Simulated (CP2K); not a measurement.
**UPBE/DZVP-MOLOPT-SR-GTH (core potential) run of BNH2Cl (SMILES N[B]Cl)**

Aim: the vertical ionisation energy of BNH2Cl at UPBE/DZVP-MOLOPT-SR-GTH (core potential), from 2 runs. 

The results are computed with CP2K 2026.2.

1 further run of the same task is left out (set aside as unsound or not needed).

**1. The structure to begin with**

The species is BNH2Cl (5 atoms), meant as a doublet with charge 0. As SMILES, `N[B]Cl`. Geometry: relaxed at PBE0-D4/def2-TZVP. This is one conformer, not always the lowest.

Bond lengths: N1–B2 1.376 Å, B2–Cl3 1.746 Å, N1–H4 1.005 Å, N1–H5 1.010 Å. Angles: N1–B2–Cl3 124.3°, B2–N1–H4 122.3°, B2–N1–H5 123.4°, H4–N1–H5 114.3°.

**2. A single-point energy at UPBE/DZVP-MOLOPT-SR-GTH (core potential)**

File molecule.xyz:

```xyz
5

N     -0.334000     0.412100    -0.256700
B     -0.098400    -0.544600     0.704400
Cl     1.343200    -1.526200     0.784600
H     -1.176700     0.959900    -0.273100
H      0.315800     0.625100    -1.000600
```

File gas.inp:

```
&GLOBAL
  PROJECT gas
  RUN_TYPE ENERGY
  PRINT_LEVEL MEDIUM
&END
&FORCE_EVAL
  METHOD QUICKSTEP
  &DFT
    BASIS_SET_FILE_NAME BASIS_MOLOPT
    POTENTIAL_FILE_NAME GTH_POTENTIALS
    CHARGE 0
    MULTIPLICITY 2
    LSD T
    &QS
      METHOD GPW
      EPS_DEFAULT 1.0E-10
    &END
    &MGRID
      CUTOFF 400
      REL_CUTOFF 50
      NGRIDS 4
    &END
    &POISSON
      PERIODIC NONE
      POISSON_SOLVER MULTIPOLE
    &END
    &SCF
      SCF_GUESS ATOMIC
      EPS_SCF 1.0E-06
      MAX_SCF 30
      &OT ON
        MINIMIZER CG
        PRECONDITIONER FULL_ALL
      &END
      &OUTER_SCF
        EPS_SCF 1.0E-06
        MAX_SCF 5
      &END
    &END
    &XC
      &XC_FUNCTIONAL PBE
      &END
    &END
    &PRINT
      &MOMENTS
        PERIODIC F
        REFERENCE COM
        MAX_MOMENT 1
      &END
      &MO_CUBES
        NLUMO 1
        NHOMO -1
        WRITE_CUBE F
      &END
      &HIRSHFELD OFF
      &END
    &END
  &END
  &SUBSYS
    &CELL
      ABC [angstrom] 9.5 9.5 8.8
      PERIODIC NONE
    &END
    &TOPOLOGY
      COORD_FILE_NAME molecule.xyz
      COORD_FILE_FORMAT XYZ
      &CENTER_COORDINATES
      &END
    &END
    &KIND N
      BASIS_SET DZVP-MOLOPT-SR-GTH-q5
      POTENTIAL GTH-PBE-q5
    &END
    &KIND B
      BASIS_SET DZVP-MOLOPT-SR-GTH-q3
      POTENTIAL GTH-PBE-q3
    &END
    &KIND Cl
      BASIS_SET DZVP-MOLOPT-SR-GTH-q7
      POTENTIAL GTH-PBE-q7
    &END
    &KIND H
      BASIS_SET DZVP-MOLOPT-SR-GTH-q1
      POTENTIAL GTH-PBE-q1
    &END
  &END
&END
```

Launch:

```sh
OMP_NUM_THREADS=1 cp2k.psmp -i gas.inp > gas.out 2>&1
```

The log of the run:

```text
CP2K| version string:                                       CP2K version 2026.2
[...]
 GLOBAL| Method name                                                        CP2K
[...]
 GLOBAL| Run type                                                         ENERGY
[...]
 DFT| Spin unrestricted (spin-polarized) Kohn-Sham calculation               UKS
 DFT| Multiplicity                                                             2
[...]
 DFT| Charge                                                                   0
[...]
 FUNCTIONAL| PBE:
 QS| Method:                                                                 GPW
[...]
 QS| Density cutoff [a.u.]:                                                200.0
[...]
 QS| Relative density cutoff [a.u.]:                                        25.0
[...]
                             - Atoms:                                          5
[...]
                             - Spherical basis functions:                     49
[...]
 Number of electrons:                                                          9
[...]
     1 OT CG       0.15E+00    1.3     0.11898900       -27.3420506021 -2.73E+01
[...]
    23 OT CG       0.19E+00    1.4     0.00000073       -28.9427395221 -1.10E-10
  *** SCF run converged in    23 steps ***
[...]
  Overlap energy of the core charge distribution:               0.00000191884710
  Self energy of the core charge distribution:                -67.44477353854514
  Core Hamiltonian energy:                                     18.17556540729458
  Hartree energy:                                              27.55578742710684
  Exchange-correlation energy:                                 -7.22932073678547
  Total energy:                                               -28.94273952208207
[...]
                     Mulliken Population Analysis
 #  Atom  Element  Kind  Atomic population (alpha,beta) Net charge  Spin moment
       1     N        1         2.470420     2.534406    -0.004826    -0.063986
       2     B        2         2.042990     1.066628    -0.109618     0.976361
       3     Cl       3         3.582149     3.522753    -0.104902     0.059397
       4     H        4         0.449363     0.445331     0.105306     0.004033
       5     H        4         0.455077     0.430882     0.114041     0.024195
 # Total charge and spin        9.000000     8.000000     0.000000     1.000000
[...]
  Dipole moment [Debye]
    X= -0.6903008E+00 Y=  0.1860452E+01 Z= -0.1705514E+01  Total=      2.6165960
[...]
 HOMO - LUMO gap [eV] :    5.504422
 ENERGY| Total FORCE_EVAL ( QS ) energy [hartree]            -28.942739522082071
[...]
```

Wall time 51 s (1 thread of Arm Neoverse V2, shared host); peak memory 0.84 GiB.

**3. The singlet cation at the same level**

molecule.xyz is that of step 2.

File mol.inp:

```
&GLOBAL
 PROJECT mol
 RUN_TYPE ENERGY
 PRINT_LEVEL MEDIUM
&END

&FORCE_EVAL
 METHOD QUICKSTEP
 &DFT
  BASIS_SET_FILE_NAME BASIS_MOLOPT
  POTENTIAL_FILE_NAME GTH_POTENTIALS
  CHARGE 1
  # Quickstep
  &QS
   METHOD GPW
   EPS_DEFAULT 1.0E-10
  &END
  # real-space grids
  &MGRID
   CUTOFF 400
   REL_CUTOFF 50
   NGRIDS 4
  &END
  # no periodic images
  &POISSON
   PERIODIC NONE
   POISSON_SOLVER MULTIPOLE
  &END
  &SCF
   SCF_GUESS ATOMIC
   EPS_SCF 1.0E-06
   MAX_SCF 100
   ADDED_MOS 10
   &DIAGONALIZATION
    ALGORITHM STANDARD
   &END
   &MIXING
    METHOD BROYDEN_MIXING
    ALPHA 0.3
    NBUFFER 8
   &END
  &END
  # exchange and correlation
  &XC
   &XC_FUNCTIONAL PBE
   &END
  &END
  &PRINT
   &MOMENTS
    PERIODIC F
    REFERENCE COM
    MAX_MOMENT 1
   &END
   &MO ON
    ENERGIES T
    OCCUPATION_NUMBERS T
    NDIGITS 6
    &EACH
     QS_SCF 0
    &END
    ADD_LAST NUMERIC
   &END
   &HIRSHFELD OFF
   &END
  &END
 &END
 # atoms, cell and kinds
 &SUBSYS
  # vacuum box
  &CELL
   ABC 9.5 9.5 8.8
   PERIODIC NONE
  &END
  &TOPOLOGY
   COORD_FILE_NAME molecule.xyz
   COORD_FILE_FORMAT XYZ
   &CENTER_COORDINATES
   &END
  &END
  &KIND N
   BASIS_SET DZVP-MOLOPT-SR-GTH-q5
   POTENTIAL GTH-PBE-q5
  &END
  &KIND B
   BASIS_SET DZVP-MOLOPT-SR-GTH-q3
   POTENTIAL GTH-PBE-q3
  &END
  &KIND Cl
   BASIS_SET DZVP-MOLOPT-SR-GTH-q7
   POTENTIAL GTH-PBE-q7
  &END
  &KIND H
   BASIS_SET DZVP-MOLOPT-SR-GTH-q1
   POTENTIAL GTH-PBE-q1
  &END
 &END
&END
```

Launch:

```sh
OMP_NUM_THREADS=1 cp2k.psmp mol.inp > mol.out
```

The log of the run:

```text
CP2K| version string:                                       CP2K version 2026.2
[...]
 GLOBAL| Method name                                                        CP2K
[...]
 GLOBAL| Run type                                                         ENERGY
[...]
 DFT| Spin restricted Kohn-Sham (RKS) calculation                            RKS
 DFT| Multiplicity                                                             1
[...]
 DFT| Charge                                                                   1
[...]
 FUNCTIONAL| PBE:
 QS| Method:                                                                 GPW
[...]
 QS| Density cutoff [a.u.]:                                                200.0
[...]
 QS| Relative density cutoff [a.u.]:                                        25.0
[...]
                             - Atoms:                                          5
[...]
                             - Spherical basis functions:                     49
[...]
 Number of electrons:                                                         16
[...]
     1 NoMix/Diag. 0.30E+00    0.8     1.13280173       -27.9931690693 -2.80E+01
[...]
    20 Broy./Diag. 0.30E+00    1.0     0.00000054       -28.6393220366  6.34E-06
  *** SCF run converged in    20 steps ***
[...]
  Overlap energy of the core charge distribution:               0.00000191884710
  Self energy of the core charge distribution:                -67.44477353854514
  Core Hamiltonian energy:                                     17.69100993408966
  Hartree energy:                                              27.99686777627116
  Exchange-correlation energy:                                 -6.88242812730472
  Total energy:                                               -28.63932203664192
[...]
                     Mulliken Population Analysis
 #  Atom  Element  Kind  Atomic population                           Net charge
       1     N        1          4.851596                              0.148404
       2     B        2          2.700997                              0.299003
       3     Cl       3          6.765539                              0.234461
       4     H        4          0.852241                              0.147759
       5     H        4          0.829627                              0.170373
 # Total charge                             16.000000                  1.000000
[...]
  Dipole moment [Debye]
    X= -0.3086379E+01 Y=  0.2697528E+01 Z= -0.8851393E+00  Total=      4.1935505
 ENERGY| Total FORCE_EVAL ( QS ) energy [hartree]            -28.639322036641925
[...]
```

It took 20 s on 1 thread of Arm Neoverse V2, shared host; peak memory 1.2 GiB.

**4. Outcome**

Level: UPBE/DZVP-MOLOPT-SR-GTH (core potential).

| quantity | value |
| --- | --- |
| doublet BNH2Cl: total energy | -28.94274 Eh |
| doublet BNH2Cl: dipole moment | 2.62 D |
| doublet BNH2Cl: HOMO energy (highest over α and β) | -4.48 eV |
| doublet BNH2Cl: LUMO energy (lowest over α and β) | -1.60 eV |
| doublet BNH2Cl: ⟨S²⟩ | 0.754 |
| singlet cation: total energy | -28.63932 Eh |
| singlet cation: HOMO energy | -14.02 eV |
| singlet cation: LUMO energy | -11.55 eV |
| singlet cation: HOMO–LUMO gap | 2.47 eV |
| vertical ionisation energy (to the singlet cation) | 8.256 eV |

**Reading.** The vertical ionisation energy comes to 8.26 eV (797 kJ/mol). Only the singlet of the ionised species was computed; a triplet could lie lower.
